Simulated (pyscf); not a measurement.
Four-centre exchange: silane (SiH₄) + hydrogen fluoride (HF) -> silane (SiH₄) + hydrogen fluoride (HF)

Gas phase, singlet surface, charge 0. Bonds broken: Si1–H7, H2–F6. Bonds formed: Si1–H2, F6–H7. Structures and frequencies: ωB97X-D3(BJ)/def2-SVP in PySCF. Correlated levels are frozen-core, on RHF or UHF. ΔMP2 is the change of the MP2 total energy from the triple- to the quadruple-zeta basis.

Transition state (Å):

```xyz
7

Si    -0.2717     0.2605    -0.5197
H      0.5482    -0.9724     0.5729
H      0.1080     1.5924     0.0254
H     -1.7322     0.2375    -0.8239
H      0.4843    -0.0336    -1.7696
F      0.2752    -1.8548     1.4392
H     -0.4240    -1.0382     0.7649
```

One imaginary mode, 2582i cm⁻¹; descent along it reached the two sides named.

```tsv
bond	change	reactant side (Å)	saddle	product side
Si1–H7	breaks	1.491	1.833	3.5
H2–F6	breaks	0.923	1.266	2.537
Si1–H2	forms	3.5	1.840	1.491
F6–H7	forms	2.537	1.269	0.923
```

Electronic energies relative to the separated reactants (kJ/mol):

```
level                             barrier  reaction energy  reverse barrier
--------------------------------  -------  ---------------  ---------------
ωB97X-D3(BJ)/def2-TZVP              281.4              0.0            281.4
PBE/def2-TZVP                       223.8              0.0            223.8
r²SCAN/def2-TZVP                    251.7              0.0            251.7
B3LYP-D3(BJ)/def2-TZVP              268.9              0.0            268.9
PBE0-D3(BJ)/def2-TZVP               259.6              0.0            259.6
M06-2X/def2-TZVP                    291.6              0.0            291.6
ωB97M-D3(BJ)/def2-TZVP              280.3              0.0            280.3
HF/def2-TZVP                        393.1              0.0            393.1
MP2/def2-QZVPP                      290.5              0.0            290.5
CCSD/def2-TZVPP                     316.6              0.0            316.6
CCSD(T)/def2-TZVPP                  299.2              0.0            299.2
CCSD(T)/def2-TZVPP + ΔMP2(QZVPP)    296.6              0.0            296.6
```

With CCSD(T)/def2-TZVPP + ΔMP2(QZVPP) energies and thermal terms (ideal gas, 1 atm, RRHO with modes under 100 cm⁻¹ raised to 100, one conformer, R ln 2 for rigid chiral ones), in kJ/mol:

| T (K) | ΔH‡ | ΔG‡ | ΔH | ΔG |
|---|---|---|---|---|
| 298 | 283.6 | 311.6 | 0.0 | 0.0 |
| 600 | 284.9 | 339.6 | 0.0 | 0.0 |
| 900 | 287.3 | 366.5 | 0.0 | 0.0 |
| 1200 | 289.9 | 392.5 | 0.0 | 0.0 |

The same reactants have a lower exit, to F–SiH₃ + H₂ (barrier +131.1 kJ/mol at ωB97M-D3(BJ), against +280.3 kJ/mol here). One saddle was located; it need not be the lowest between these sides. The CCSD(T) − MP2 part came from the unnamed code, without density fitting, on the same reference.
